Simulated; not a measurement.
Reaction (substitution at a C–O bond): `C#COCC` + `NCN` → `C#CNCN` + `CCO`

Gas-phase electronic energies from the program, PBE0-D4/def2-TZVP geometries. CCSD(T)/CBS adds triple-zeta CCSD(T) − MP2 to the extrapolated MP2 energy (def2 sets, frozen cores). Functionals use def2-TZVPP. Each species was taken in one conformer, which may not be the lowest.

**Question.** Is it downhill or uphill in electronic energy at CCSD(T)/CBS, and by how much? (Estimate.)

**Answer.** The calculation gave: Downhill: ΔE = -0.35 eV.

**Question.** What do these levels give: PBE-D4, ωB97M-V, HF/def2-TZVPP, CCSD/def2-TZVPP, MP2/def2-QZVPP, MP2/CBS(def2)? (Estimate.)

**Answer.** The program gave: PBE-D4 -0.34, ωB97M-V -0.33, HF/def2-TZVPP -0.35, CCSD/def2-TZVPP -0.34, MP2/def2-QZVPP -0.37, MP2/CBS(def2) -0.37 eV.

Largest T1 diagnostic among the species: 0.012.

Wall times of runs on species here: PBE0-D4/def2-TZVP vibrational analysis (2 runs), 63 to 65 s each. They ran on 2 threads of Arm Neoverse V1 (where recorded). Some shared hosts; development build.
